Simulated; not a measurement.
# COS+ (doublet): geometry and frequencies at several levels, part 2 of 2

Aim: geometry and frequencies at several levels, for COS+ (doublet), with the cost of each level. Charge +1. Spin multiplicity 2.

Gaussian bases. Earlier steps stand in the parts before.

## Step 10: Frequencies, B3LYP-D4/def2-TZVPP

input.yaml reads:

```yaml
crystal:
  periodic: [false, false, false]
  atoms:
    - { symbol: O, position_ang: [0.0, 0.0, -1.29613201] }
    - { symbol: C, position_ang: [0.0, 0.0, -0.16678796] }
    - { symbol: S, position_ang: [0.0, 0.0, 1.46291997] }
magnetization:
  spin_polarized: true
  initial_magnetization: 1
total_charge: 1
basis:
  gaussian: { orbitals: def2-TZVPP }
hamiltonian:
  xc: { name: B3LYP }
  dispersion: d4
phonons: {}
```

Launch:

```sh
dft run input.yaml --threads 2 --pin off --max-ram 5120MiB --backend cpu --events-out ev --progress --plain --runs-dir out
```

What it wrote, cut to the lines that bear on the results:

```text
Warning: RAYON_NUM_THREADS=2 ignored (pool sized by the plan → 2); use --threads N
[...]
Functional definition: B3LYP
[...]
627 factors; their error is unknown
[...]
mean field -13910.68446314 eV, -511.2082250197 hartree, gradient 2.1e-5 eV, S^2 0.758341; 0 other end points of the search recorded, 0 dependent functions left out
[...]
reference -13910.68463522 eV, -511.2082313435 hartree; 15, 14 occupied and 89, 90 virtual orbitals, 627 factors
[...]
627 factors; their error is unknown
mean field -13910.68445513 eV, -511.2082247253 hartree, gradient 2.7e-6 eV, S^2 0.758341; 0 other end points of the search recorded, 0 dependent functions left out
[...]
reference -13910.68462721 eV, -511.2082310491 hartree; 15, 14 occupied and 89, 90 virtual orbitals, 627 factors
[...]
627 factors; their error is unknown
[...]
mean field -13910.68439195 eV, -511.2082224035 hartree, gradient 2.7e-6 eV, S^2 0.758280; 0 other end points of the search recorded, 0 dependent functions left out
[...]
reference -13910.68456407 eV, -511.2082287288 hartree; 15, 14 occupied and 89, 90 virtual orbitals, 627 factors
[...]
627 factors; their error is unknown
[...]
mean field -13910.68435134 eV, -511.2082209112 hartree, gradient 2.8e-6 eV, S^2 0.758402; 0 other end points of the search recorded, 0 dependent functions left out
[...]
reference -13910.68452338 eV, -511.2082272335 hartree; 15, 14 occupied and 89, 90 virtual orbitals, 627 factors
Total energy: -13910.74929861 eV, -511.2106076794 hartree
Atom 0 at     0.000000     0.000000    -1.296132 Å, force    -0.000000     0.000000     0.001865 eV/Å
Atom 1 at     0.000000     0.000000    -0.166788 Å, force    -0.000000    -0.000000    -0.002052 eV/Å
Atom 2 at     0.000000     0.000000     1.462920 Å, force     0.000000     0.000000     0.000187 eV/Å
Dipole moment:     0.000000    -0.000000     0.332608 e Å
Vibrations: 410.71 469.60 723.56 2133.77 cm⁻¹, zero-point energy 0.231704 eV
```

Wall time 20 s (2 threads of Arm Neoverse V1, shared host); peak memory 0.17 GiB.

Harmonic frequencies (cm⁻¹; negative: imaginary): 411, 470, 724, 2134.

## Step 11: Relaxation, B2PLYP/def2-TZVPP

input.yaml reads:

```yaml
crystal:
  periodic: [false, false, false]
  atoms:
    - { symbol: O, position_ang: [0.0, 0.0, -1.29247253] }
    - { symbol: C, position_ang: [0.0, 0.0, -0.16592088] }
    - { symbol: S, position_ang: [0.0, 0.0, 1.45839341] }
magnetization:
  spin_polarized: true
  initial_magnetization: 1
total_charge: 1
basis:
  gaussian: { orbitals: def2-TZVPP }
hamiltonian:
  xc: { name: B2PLYP }
relax:
  f_tol: 0.002
  max_steps: 150
```

Launch:

```sh
dft run input.yaml --threads 2 --pin off --max-ram 5120MiB --backend cpu --events-out ev --progress --plain --runs-dir out
```

What it wrote, cut to the lines that bear on the results:

```text
Warning: RAYON_NUM_THREADS=2 ignored (pool sized by the plan → 2); use --threads N
[...]
Functional definition: B2PLYP
[...]
719 factors; integrals over basis functions are off by at most 3.9e-4 eV
[...]
mean field -13900.27718419 eV, -510.8257645725 hartree, gradient 6.3e-6 eV, S^2 0.770787; 0 other end points of the search recorded, 0 dependent functions left out
7 core orbitals not correlated: weight in the atoms' cores, before any rotation towards them, 1.000 or more for the frozen orbitals, at most 0.000 for the correlated occupied ones
reference -13900.27729311 eV, -510.8257685755 hartree; 8, 7 occupied and 89, 90 virtual orbitals, 719 factors
second order -16.92832778 eV of doubles, -0.00000000 eV of singles
[...]
relax step   1: F+E_penalty+E_count = -13904.84783269 eV  Δ(F+E_penalty+E_count) = +0.000e0 eV  max|allowed force component| = 7.423e-1 eV/Å  Δτ_max = 0.0000 Å  (60 SCF iters, accepted)
[...]
719 factors; integrals over basis functions are off by at most 3.8e-4 eV
[...]
mean field -13900.26624892 eV, -510.8253627089 hartree, gradient 7.4e-6 eV, S^2 0.770803; 1 other end points of the search recorded, 0 dependent functions left out
7 core orbitals not correlated: weight in the atoms' cores, before any rotation towards them, 1.000 or more for the frozen orbitals, at most 0.000 for the correlated occupied ones
reference -13900.26635810 eV, -510.8253667211 hartree; 8, 7 occupied and 89, 90 virtual orbitals, 719 factors
second order -16.98629929 eV of doubles, -0.00000000 eV of singles
[...]
Total energy: -13904.85265890 eV, -510.9939101671 hartree
Atom 0 at    -0.000000     0.000000    -1.300381 Å, force    -0.000000    -0.000000    -0.000003 eV/Å
Atom 1 at    -0.000000     0.000000    -0.168329 Å, force     0.000000    -0.000000    -0.000001 eV/Å
Atom 2 at     0.000000    -0.000000     1.468710 Å, force     0.000000     0.000000     0.000004 eV/Å
Dipole moment:    -0.000000    -0.000000     0.309794 e Å
```

It took 40 s on 2 threads of Arm Neoverse V1, shared host; peak memory 0.3 GiB.

The steps of the relaxation:

```
step  energy from step 1 (eV)  largest force component (eV/Å)
   1                   0.0000                          0.7423
   2                  -0.0039                          0.2290
   3                  -0.0047                          0.0992
   4                  -0.0047                          0.0029
   5                  -0.0047                          0.0021
   6                  -0.0047                          0.0000
```

Step 1 is the start.

Before: Bond lengths: O1–C2 1.127 Å, C2–S3 1.624 Å. Angles: O1–C2–S3 180.0°.

After: Bond lengths: O1–C2 1.132 Å, C2–S3 1.637 Å. Angles: O1–C2–S3 180.0°.

## Step 12: Geometries side by side

| level | O1–C2 (Å) | C2–S3 (Å) | rotational constants (MHz) | highest frequency (cm⁻¹) | CPU time |
| --- | --- | --- | --- | --- | --- |
| PBE0-D4/def2-TZVPP | 1.1266 | 1.6243 | 5912.6 | 2175 | 17 s |
| PBE-D4/def2-TZVPP | 1.1454 | 1.6256 | 5836.8 | 2041 | 14 s |
| r2SCAN-D4/def2-TZVPP | 1.1348 | 1.6179 | 5911.7 | 2105 | 29 s |
| B3LYP-D4/def2-TZVPP | 1.1293 | 1.6297 | 5877 | 2134 | 14 s |
| B2PLYP/def2-TZVPP | 1.1321 | 1.6370 | 5833.2 | - | 78 s |

Constants are for the commonest isotopes at the equilibrium geometry; times are CPU times of the relaxations.

## Step 13: Outcome

The summary covers parts 1 to 2.

| quantity | value |
| --- | --- |
| O1–C2 at B2PLYP/def2-TZVPP | 1.132 Å |
| C2–S3 at B2PLYP/def2-TZVPP | 1.637 Å |
| frequencies at B3LYP-D4/def2-TZVPP | 411 to 2134 cm⁻¹ |

The O–C distance spreads over 0.019 Å, from PBE0-D4/def2-TZVPP (shortest) to PBE-D4/def2-TZVPP. No mode is imaginary, so the geometry is a minimum.
